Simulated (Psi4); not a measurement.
**BP86/cc-pVDZ (sweep point 1) run of CH3BO (B(CO)H3)**

Aim: the vertical ionisation energy of CH3BO (B(CO)H3) at BP86/cc-pVDZ (sweep point 1), from 2 runs. Input form: a Python script.

Program for the calculation: Psi4 1.11.

**1. The molecule**

CH3BO has 6 atoms, charge 0, and is taken as a singlet. SMILES: `[H]B([H])([H])<-[C-]#[O+]`. Geometry: relaxed at GFN2-xTB.

Bond lengths: B1–C2 1.474 Å, C2–O3 1.142 Å, B1–H4 1.187 Å, B1–H5 1.186 Å, B1–H6 1.187 Å. Angles: B1–C2–O3 178.9°, C2–B1–H4 105.5°, C2–B1–H5 107.4°, C2–B1–H6 105.7°, H4–B1–H5 112.6°, H4–B1–H6 112.5°, H5–B1–H6 112.6°.

**2. The energy at BP86/cc-pVDZ (sweep point 1)**

Input file run.py:

```python
import psi4

psi4.set_memory('1600 MB')
psi4.set_num_threads(1)
psi4.set_output_file('ch3bo.out', False)

mol = psi4.geometry("""
0 1
B     -0.013250     0.005270    -0.516110
C      0.011910     0.007900     0.957520
O      0.044170    -0.008430     2.099160
H      1.125420     0.004210    -0.852220
H     -0.589380     0.982500    -0.862300
H     -0.578870    -0.991440    -0.826050
symmetry c1
""")

psi4.set_options({
    'basis': 'cc-pVDZ',
    'puream': True,
    'scf_type': 'pk',
    'dft_radial_points': 99,
    'dft_spherical_points': 590,
})

e = psi4.energy('BP86')
print(f'total energy {e:.8f} hartree = {e * 27.211386:.5f} eV')
```

Command:

```console
python run.py
```

ch3bo.out:

```text
[...]
  Running in c1 symmetry.
[...]
  Nuclear repulsion =   57.076153612729442
[...]
  Multiplicity = 1
[...]
  Nalpha       = 11
  Nbeta        = 11
[...]
    Number of basis functions: 57
[...]
   @RKS iter   1:  -139.75164750959945   -2.61643e-01   9.73421e-03 ADIIS/DIIS
[...]
   @RKS iter   9:  -139.97172834450490   -8.56045e-09   4.60533e-07 DIIS
[...]
    Orbital Energies [Eh]
    ---------------------
    Doubly Occupied:
       1A    -18.910927     2A    -10.068150     3A     -6.483835
       4A     -1.092477     5A     -0.600681     6A     -0.500630
       7A     -0.452472     8A     -0.452402     9A     -0.361437
      10A     -0.304217    11A     -0.303781
[...]
  @RKS Final Energy:  -139.97172834450490
   => Energetics <=
    Nuclear Repulsion Energy =             57.0761536127294420
    One-Electron Energy =                -301.3130098210025949
    Two-Electron Energy =                 123.3808777348705661
    DFT Exchange-Correlation Energy =     -19.1157498711023344
    Empirical Dispersion Energy =           0.0000000000000000
    VV10 Nonlocal Energy =                  0.0000000000000000
    Total Energy =                       -139.9717283445048963
[...]
 Multipole Moments:
 ------------------------------------------------------------------------------------
     Multipole            Electronic (a.u.)      Nuclear  (a.u.)        Total (a.u.)
 ------------------------------------------------------------------------------------
 L = 1.  Multiply by 2.5417464519 to convert [e a0] to [Debye]
 Dipole X            :          0.0636745           -0.0565855            0.0070890
 Dipole Y            :          0.0128006           -0.0100865            0.0027141
 Dipole Z            :          3.9999265           -3.5122344            0.4876921
 Magnitude           :                                                    0.4877512
[...]
```

The script printed:

```text
total energy -139.97172834 hartree = -3808.82473 eV
```

It took 20 s on 1 thread of Intel Xeon at 2.50GHz (Skylake/Cascade Lake), shared host; peak memory 0.78 GiB.

**3. The doublet cation**

Input file calc.py:

```python
import psi4

psi4.set_memory('1600 MB')
psi4.set_num_threads(1)
psi4.core.set_output_file('psi4.out', False)

molecule = psi4.geometry("""
1 2
B     -0.013250     0.005270    -0.516110
C      0.011910     0.007900     0.957520
O      0.044170    -0.008430     2.099160
H      1.125420     0.004210    -0.852220
H     -0.589380     0.982500    -0.862300
H     -0.578870    -0.991440    -0.826050
symmetry c1
""")

psi4.set_options({
    'reference': 'uks',
    'puream': True,
    'scf_type': 'pk',
    'dft_radial_points': 99,
    'dft_spherical_points': 590,
    'maxiter': 150,
})

E, wfn = psi4.energy('bp86/cc-pVDZ', molecule=molecule, return_wfn=True)
print(f'bp86/cc-pVDZ energy: {E:.10f} Eh')
for k, v in sorted(psi4.core.scalar_variables().items()):
    print(f'{k:45s} {v:18.10f}')
```

Command:

```console
python calc.py
```

psi4.out:

```text
[...]
  Running in c1 symmetry.
[...]
  Nuclear repulsion =   57.076153612729442
[...]
  Multiplicity = 2
[...]
  Nalpha       = 11
  Nbeta        = 10
[...]
    Number of basis functions: 57
[...]
   @UKS iter   1:  -139.38010810168404    1.09896e-01   7.66765e-03 DIIS/ADIIS
[...]
   @UKS iter  19:  -139.52737156649880   -1.22006e-08   5.25163e-07 DIIS
[...]
   @S^2 Observed:                7.547321652E-01
[...]
    Orbital Energies [Eh]
    ---------------------
    Alpha Occupied:
       1A    -19.191983     2A    -10.338660     3A     -6.816681
       4A     -1.359554     5A     -0.900364     6A     -0.764150
       7A     -0.723382     8A     -0.711712     9A     -0.674777
      10A     -0.635336    11A     -0.601867
    Alpha Virtual:
      12A     -0.363707    13A     -0.351579    14A     -0.151464
      15A     -0.131395    16A     -0.112920    17A     -0.109625
      18A     -0.065024    19A     -0.020606    20A     -0.007193
      21A      0.167904    22A      0.201541    23A      0.206839
      24A      0.264597    25A      0.291842    26A      0.295742
[...]
  @UKS Final Energy:  -139.52737156649880
   => Energetics <=
    Nuclear Repulsion Energy =             57.0761536127294420
    One-Electron Energy =                -295.0121701215751955
    Two-Electron Energy =                 117.1813649526577876
    DFT Exchange-Correlation Energy =     -18.7727200103108522
    Empirical Dispersion Energy =           0.0000000000000000
    VV10 Nonlocal Energy =                  0.0000000000000000
    Total Energy =                       -139.5273715664988003
[...]
 Multipole Moments:
 ------------------------------------------------------------------------------------
     Multipole            Electronic (a.u.)      Nuclear  (a.u.)        Total (a.u.)
 ------------------------------------------------------------------------------------
 L = 1.  Multiply by 2.5417464519 to convert [e a0] to [Debye]
 Dipole X            :         -0.0499304           -0.0565855           -0.1065159
 Dipole Y            :          0.1479130           -0.0100865            0.1378265
 Dipole Z            :          2.1640468           -3.5122344           -1.3481876
 Magnitude           :                                                    1.3593938
[...]
```

Standard output:

```text
bp86/cc-pVDZ energy: -139.5273715665 Eh
CURRENT ENERGY                                   -139.5273715665
CURRENT REFERENCE ENERGY                         -139.5273715665
DD SOLVATION ENERGY                                 0.0000000000
DFT FUNCTIONAL TOTAL ENERGY                      -139.5273715665
DFT TOTAL ENERGY                                 -139.5273715665
DFT VV10 ENERGY                                     0.0000000000
DFT XC ENERGY                                     -18.7727200103
GRID ELECTRONS ALPHA                               11.0000000331
GRID ELECTRONS BETA                                10.0000000251
GRID ELECTRONS TOTAL                               21.0000000582
NUCLEAR REPULSION ENERGY                           57.0761536127
ONE-ELECTRON ENERGY                              -295.0121701216
PCM POLARIZATION ENERGY                             0.0000000000
PE ENERGY                                           0.0000000000
SCF ITERATION ENERGY                             -139.5273715665
SCF ITERATIONS                                     19.0000000000
SCF TOTAL ENERGY                                 -139.5273715665
TWO-ELECTRON ENERGY                               117.1813649527
XC GRID RADIAL POINTS                              99.0000000000
XC GRID SPHERICAL POINTS                          590.0000000000
XC GRID TOTAL POINTS                           334337.0000000000
```

It took 41 s on 1 thread of Intel Xeon at 2.50GHz (Skylake/Cascade Lake), shared host; peak memory 0.76 GiB.

**4. Results**

At BP86/cc-pVDZ (sweep point 1):

```
                                          quantity          value
                       singlet CH3BO: total energy  -139.97173 Eh
                      singlet CH3BO: dipole moment         1.24 D
                        singlet CH3BO: HOMO energy       -8.27 eV
                        singlet CH3BO: LUMO energy       -2.37 eV
                      singlet CH3BO: HOMO–LUMO gap        5.90 eV
                      doublet cation: total energy  -139.52737 Eh
doublet cation: HOMO energy (highest over α and β)      -15.97 eV
 doublet cation: LUMO energy (lowest over α and β)      -15.87 eV
                              doublet cation: ⟨S²⟩          0.755
vertical ionisation energy (to the doublet cation)      12.092 eV
```

In words: Removing an electron at fixed nuclei costs 12.09 eV (279 kcal/mol). The negative HOMO energy of the first species, 8.27 eV, lies 3.83 eV below that difference.
